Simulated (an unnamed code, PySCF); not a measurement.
Wanted: the gas-phase enthalpy of formation of CCC[C@H](C)O at 298 K. Reaction (SMILES): CCC[C@H](C)O + 4 C (CH4) -> 4 CC (C2H6) + CO (CH4O) [methanol]; bond separation energy.

Geometries: B3LYP-D3(BJ)/def2-TZVP minima from the unnamed code, one conformer each, not searched for the lowest. Valence correlation only, unless marked. UHF or UKS for open shells. Spin-orbit coupling is left out. No relativistic terms. CBS(X,Y): correlation extrapolated as X^-3; Hartree-Fock from the larger set. The bracket is a focal-point correction in the basis named. Thermal terms are rigid-rotor harmonic-oscillator values from B3LYP-D3(BJ) frequencies (unnamed code or PySCF) at 298.15 K and 1 atm. 1 Eh = 627.5095 kcal/mol. PBE is always shown; the other two functionals were drawn at random. The atomisation route leaves out scalar relativity and anharmonic zero-point terms, the atoms' spin-orbit terms, and in the frozen-core level the core correlation. Atomic data: G2/97 table in ASE.

Tabulated enthalpies of formation of the partners: C (CH4) -17.8 kcal/mol, ATcT 1.112; CC (C2H6) -20.0 kcal/mol, ATcT 1.112; CO (CH4O) -48.0 kcal/mol, ATcT 1.112. G2/97 and CRC values are older and not checked against later work.

```
level                                                       computed ΔH of the reaction (kcal/mol)  ΔHf by atomisation and measured atoms (kcal/mol)
----------------------------------------------------------  --------------------------------------  ------------------------------------------------
PBE/def2-TZVPD (unnamed code)                                                                       13.9                                             -94.0
PBE0-D4/def2-TZVPD (unnamed code + dftd4)                                                           15.7                                             -79.9
wB97X-V/def2-TZVPD (unnamed code)                                                                   16.3                                             -73.1
RI-MP2/CBS(cc-pVTZ,cc-pVQZ)+[CCSD(T)-MP2]/cc-pVTZ (unnamed code)                                    17.8                                             -74.9
```

Question: Derive ΔHf from the reaction at each level, and compare how far the levels part by the two routes.

Answer: 
The partners sum to -56.8 kcal/mol (products minus other reactants), so ΔHf = (-56.8 - ΔH):
- PBE/def2-TZVPD: -70.7; errors +3.6 by the reaction, -19.7 by atomisation
- PBE0-D4/def2-TZVPD: -72.5; errors +1.8 by the reaction, -5.6 by atomisation
- wB97X-V/def2-TZVPD: -73.1; errors +1.2 by the reaction, +1.2 by atomisation
- RI-MP2/CBS(cc-pVTZ,cc-pVQZ)+[CCSD(T)-MP2]/cc-pVTZ: -74.6; errors -0.3 by the reaction, -0.6 by atomisation
All levels span 3.9 kcal/mol by the reaction and 20.9 by atomisation; without PBE they span 2.1 and 6.8. The errors are against the measured -74.3 kcal/mol (CRC Handbook).
